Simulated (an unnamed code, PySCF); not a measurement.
Gas-phase reaction in SMILES: C=CC=C + 2 C (CH4) -> 2 C=C (C2H4) + CC (C2H6) [ethane]
Each molecule is optimised on its own at B3LYP-D3(BJ)/def2-TZVP (unnamed code), one conformer each, not searched for the lowest. Unstable Hartree-Fock reference: C=CC=C.

Wanted: bond separation energy (enthalpy at 298 K, with B3LYP-D3(BJ) rigid-rotor harmonic-oscillator terms from PySCF), in kcal/mol. Valence correlation only, unless marked. Spin-orbit coupling is left out. No relativistic terms. CBS(X,Y): correlation extrapolated as X^-3; Hartree-Fock from the larger set. [CCSD(T)-MP2]/basis is that difference in the basis named.

From measured enthalpies of formation at 298 K: 14.4 kcal/mol (C=CC=C 26.3, G2/97 table; C (CH4) -17.8, ATcT 1.112; C=C (C2H4) 12.6, ATcT 1.112; CC (C2H6) -20.0, ATcT 1.112). It holds spin-orbit effects, and any other conformers, which the calculations lack, and core correlation, which the frozen-core levels lack. This is an older compilation, not checked against later work.

| level | program | bond separation energy (kcal/mol) | error against measurement |
|---|---|---|---|
| HF/cc-pwCVTZ | unnamed code | 11.3 | -3.1 |
| revPBE/def2-TZVPD | unnamed code | 14.9 | 0.5 |
| B97M-V/def2-TZVPD | unnamed code | 16.8 | 2.4 |
| B3LYP/def2-TZVPD | unnamed code | 14.2 | -0.2 |
| PBE0/6-31G* | unnamed code | 15.6 | 1.2 |
| PBE0-D4/def2-TZVP | unnamed code + dftd4 | 15.2 | 0.8 |
| BHLYP-D3(BJ)/def2-TZVPD | unnamed code + dftd3 | 14.0 | -0.4 |
| BHLYP/def2-TZVPD | unnamed code | 13.3 | -1.1 |
| CAM-B3LYP-D3(BJ)/def2-TZVPD | unnamed code + dftd3 | 14.0 | -0.4 |
| LC-wPBE-D4/def2-TZVPD | unnamed code + dftd4 | 13.4 | -1.0 |
| MP2/6-31G* | unnamed code | 15.3 | 0.9 |
| SCS-MP2/aug-cc-pVDZ | unnamed code | 13.4 | -1.0 |
| CCSD/6-31G* | unnamed code | 12.9 | -1.5 |
| CCSD(T)/6-31G* | unnamed code | 13.8 | -0.6 |
| RI-MP2/CBS(cc-pVTZ,cc-pVQZ)+[CCSD(T)-MP2]/cc-pVTZ | unnamed code | 13.7 | -0.7 |
